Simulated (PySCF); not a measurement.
Species: C4H2ClF.
Numbering: `[CH:1]#[C:2]/[CH:3]=[C:4](/[F:5])[Cl:6]` (hydrogens: H7 on C1; H8 on C3)

Computed by this run: PySCF, PBE0-D3(BJ)/def2-SVP geometry optimisation, gas phase; density fitting, grid level 1; the optimiser is geomeTRIC in internal coordinates, started from a GFN2-xTB structure with every atom displaced at random (about 0.01 Å).

Step 2: E = -19396.4851 eV
```
atom  x, y, z in Å  |  force x, y, z in eV/Å
C1      2.1653    0.1065    0.2034    0.031  -0.076  -0.044
C2      1.0016   -0.2338    0.2633   -0.147   0.327   0.047
C3     -0.3619   -0.5939    0.3820    0.146  -0.009  -0.102
C4     -1.4067    0.2483    0.4764    0.536  -0.249   0.139
F5     -2.6087   -0.2432    0.6553   -0.395   0.218  -0.086
Cl6    -1.3263    1.9538    0.4449   -0.078  -0.187  -0.002
H7      3.1983    0.3973    0.1449   -0.014  -0.012  -0.008
H8     -0.6081   -1.6594    0.4083   -0.079  -0.011   0.055
```

Step 3: E = -19396.5034 eV
```
atom  x, y, z in Å  |  force x, y, z in eV/Å
C1      2.1582    0.1201    0.1945   -0.096  -0.106  -0.032
C2      0.9967   -0.2244    0.2797    0.002   0.180   0.143
C3     -0.3574   -0.6127    0.4121   -0.013  -0.094  -0.027
C4     -1.3975    0.2314    0.5027    0.049   0.064  -0.212
F5     -2.6355   -0.2061    0.5752    0.035  -0.039   0.088
Cl6    -1.2944    1.9336    0.4707    0.019  -0.014   0.044
H7      3.1879    0.4123    0.1107    0.020   0.017  -0.005
H8     -0.6046   -1.6787    0.4327   -0.015  -0.007   0.000
```

Question: Estimate the geometry and energy of step 4. (The exact step hangs on the optimiser's Hessian estimate; all steps are aligned on step 3, rigid shifts and turns removed.)

Answer: E = -19396.5060 eV, largest force 0.124 eV/Å
```
atom  x, y, z in Å  |  force x, y, z in eV/Å
C1      2.1454    0.1292    0.1989   -0.006  -0.066  -0.029
C2      0.9863   -0.2203    0.2858    0.070  -0.001   0.056
C3     -0.3615   -0.6297    0.4047    0.053   0.056  -0.027
C4     -1.3881    0.2296    0.4840   -0.121  -0.017   0.021
F5     -2.6287   -0.1959    0.5864   -0.015   0.005  -0.004
Cl6    -1.2625    1.9300    0.4717    0.003  -0.026  -0.011
H7      3.1733    0.4280    0.1109    0.005   0.022   0.008
H8     -0.6108   -1.6953    0.4360    0.010   0.028  -0.013
```

The energy changes by -0.0026 eV. The first-order estimate −F·Δx gives -0.0096 eV and the mean of the old and new forces, exact on a quadratic surface, -0.0029 eV. The step makes an angle of 65° with the force vector and moves no atom by more than 0.032 Å.

What follows is the cost of the whole optimisation. Hardware: Arm Neoverse V2, one thread, shared host. Cost: 20 s, 0.40 GiB resident at most.
